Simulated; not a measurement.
**One shape, several levels: PO2 (phosphorus dioxide)**

Aim: a comparison of 6 runs (U-r2SCAN/STO-3G, U-r2SCAN0/STO-3G, U-revPBE/STO-3G, UBLYP/STO-3G, UCAM-B3LYP/STO-3G, UCCSDTQ/STO-3G) of PO2 (phosphorus dioxide). 

The calculation is run with an electronic-structure code.

41 further runs of the same task are left out: 9 that didn't finish, 32 set aside as unsound or not needed.

### Step 1. Starting point

PO2: 3 atoms, total charge 0, spin state doublet. SMILES: `[O]P=O`. The P2–O1 distance was set to 2.196 Å, away from the relaxed value.

Bond lengths: P2–O3 1.464 Å. A long bond or contact: O1–P2 2.196 Å.

### Step 2. The energy at U-r2SCAN/STO-3G (run 1)

The input, in.yaml:

```yaml
crystal:
  periodic: [false, false, false]
  atoms:
    - symbol: O
      position_ang: [0.699534, 1.800949, 0.582569]
    - symbol: P
      position_ang: [-0.403940, 0.077030, -0.212130]
    - symbol: O
      position_ang: [0.072230, -1.303340, -0.105540]
basis:
  gaussian:
    orbitals: STO-3G
magnetization:
  spin_polarized: true
  initial_magnetization: 1
hamiltonian:
  xc: {name: r2SCAN}
accuracy: high
```

Launch:

```sh
$ dft run in.yaml --threads 1 --pin off --max-ram 2610MiB --events-out events.jsonl --progress --plain --runs-dir runs
```

Output:

```text
Warning: RAYON_NUM_THREADS=1 ignored (pool sized by the plan → 1); use --threads N
Functional definition: r2SCAN
  name "r2SCAN"
  parameter k0 = 0.174
  parameter k1 = 0.065
  parameter a1 = 4.9479
  exchange = r2scan_x(k0 = k0, k1 = k1, a1 = a1)
  correlation = r2scan_c
323 factors; integrals over basis functions are off by at most 2.4e-8 eV
mean field evaluation 1: about -13201.7174 eV, gradient 3.3e1 eV
mean field evaluation 2: about -13019.0570 eV, gradient 6.1e1 eV
mean field evaluation 4: about -13180.2443 eV, gradient 6.2e1 eV
mean field evaluation 8: about -13214.9216 eV, gradient 2.5e-1 eV
mean field evaluation 16: about -13214.8919 eV, gradient 2.4e-8 eV
mean field evaluation 32: about -13214.8817 eV, gradient 1.0e0 eV
mean field -13214.89186918 eV, -485.6383188169 hartree, gradient 2.3e-8 eV, S^2 0.924678; 4 other end points of the search recorded, 0 dependent functions left out
reference -13214.89186951 eV, -485.6383188292 hartree; 16, 15 occupied and 3, 4 virtual orbitals, 323 factors
Total energy: -13214.89186951 eV, -485.6383188292 hartree
```

Run time: 4.8 s. Hardware: 1 thread of Arm Neoverse V2, shared host; peak memory 0.2 GiB.

### Step 3. A single-point energy at U-r2SCAN0/STO-3G (run 2)

The input, job.yaml:

```yaml
crystal:
  periodic: [false, false, false]
  atoms:
    - {symbol: O, position_ang: [0.699534, 1.800949, 0.582569]}
    - {symbol: P, position_ang: [-0.403940, 0.077030, -0.212130]}
    - {symbol: O, position_ang: [0.072230, -1.303340, -0.105540]}
basis:
  gaussian: {orbitals: STO-3G}
magnetization: {spin_polarized: true, initial_magnetization: 1}
hamiltonian: {xc: {name: r2SCAN0}}
accuracy: high
```

Launch:

```sh
$ dft run job.yaml --threads 1 --pin off --max-ram 2610MiB --events-out events.jsonl --progress --plain --runs-dir runs
```

Output:

```text
Warning: RAYON_NUM_THREADS=1 ignored (pool sized by the plan → 1); use --threads N
Functional definition: r2SCAN0
  name "r2SCAN0"
  parameter a = 0.25
[... 3 set-up lines as earlier in the session ...]
  exchange = (1 - a)*r2scan_x(k0 = k0, k1 = k1, a1 = a1) + a*exact_x
[... 1 set-up line as earlier in the session ...]
323 factors; integrals over basis functions are off by at most 2.4e-8 eV
mean field evaluation 1: about -13200.3083 eV, gradient 3.3e1 eV
mean field evaluation 2: about -13033.2778 eV, gradient 8.5e1 eV
mean field evaluation 4: about -13206.1342 eV, gradient 3.1e1 eV
mean field evaluation 8: about -13210.8385 eV, gradient 1.9e1 eV
mean field evaluation 16: about -13213.9785 eV, gradient 2.5e-8 eV
mean field evaluation 32: about -13213.5527 eV, gradient 2.5e0 eV
mean field -13213.97853502 eV, -485.6047544056 hartree, gradient 4.1e-8 eV, S^2 1.067905; 4 other end points of the search recorded, 0 dependent functions left out
reference -13213.97853528 eV, -485.6047544151 hartree; 16, 15 occupied and 3, 4 virtual orbitals, 323 factors
Total energy: -13213.97853528 eV, -485.6047544151 hartree
```

Wall time 6 s (1 thread of Arm Neoverse V2, shared host); peak memory 0.2 GiB.

Runs 3 to 5 aren't shown in full; the table further down has their settings and results.

### Step 4. A single-point energy at UCCSDTQ/STO-3G (run 6)

Edit job.yaml of step 3 so:

```diff
@@ -9,3 +9,4 @@
 magnetization: {spin_polarized: true, initial_magnetization: 1}
-hamiltonian: {xc: {name: r2SCAN0}}
+correlation: {method: ccsdtq, frozen_orbitals: {O: 1, P: 5}}
 accuracy: high
+scf: {omitted_lower_state_checks: [cluster_reference, increment]}
```

Launch:

```sh
$ dft run job.yaml --threads 1 --pin off --max-ram 2610MiB --events-out events.jsonl --progress --plain --runs-dir runs
```

Output:

```text
Warning: RAYON_NUM_THREADS=1 ignored (pool sized by the plan → 1); use --threads N
[... 19 lines left out ...]
7 core orbitals not correlated: weight in the atoms' cores, before any rotation towards them, 1.000 or more for the frozen orbitals, at most 0.000 for the correlated occupied ones
[... 85 lines left out ...]
Total energy: -13187.30017973 eV, -484.6243429320 hartree
Checks for a lower state left out: cluster_reference, increment
```

It took 77 s on 1 thread of Arm Neoverse V2, shared host; peak memory 0.49 GiB.

### Step 5. The series

| run | level | frozen core orbitals | energy (Eh) | ⟨S²⟩ | wall time |
| --- | --- | --- | --- | --- | --- |
| 1 | U-r2SCAN/STO-3G | – | -485.638319 | 0.925 | 4.8 s |
| 2 | U-r2SCAN0/STO-3G | – | -485.604754 | 1.068 | 6 s |
| 3 | U-revPBE/STO-3G | – | -485.612585 | 0.870 | 3.3 s |
| 4 | UBLYP/STO-3G | – | -485.636895 | 0.862 | 3.6 s |
| 5 | UCAM-B3LYP/STO-3G | – | -485.588417 | 1.059 | 3.3 s |
| 6 | UCCSDTQ/STO-3G | 7 | -484.624343 | 2.047 | 77 s |

### Step 6. Outcome

| quantity | value |
| --- | --- |
| run 6: total energy | -484.62434 Eh |
| run 6: correlation energy (7 core orbitals frozen) | -129.9 mEh |
| run 6: ⟨S²⟩ of the reference determinant | 2.047 |
| run 6: T1 diagnostic | 0.097 |

What this shows: Totals of different functionals can't be ranked against each other. In runs 1, 2, 3, 4, 5, 6 the basis is minimal, so the values are rough. Spin contamination of the reference: run 6 ⟨S²⟩ = 2.05, run 2 ⟨S²⟩ = 1.07, run 5 ⟨S²⟩ = 1.06, run 1 ⟨S²⟩ = 0.92, run 3 ⟨S²⟩ = 0.87, run 4 ⟨S²⟩ = 0.86. Where it is this large, the reference is a mixture of spin states, and values that rest on it are in doubt. All runs together took 98 s, the longest 77 s.
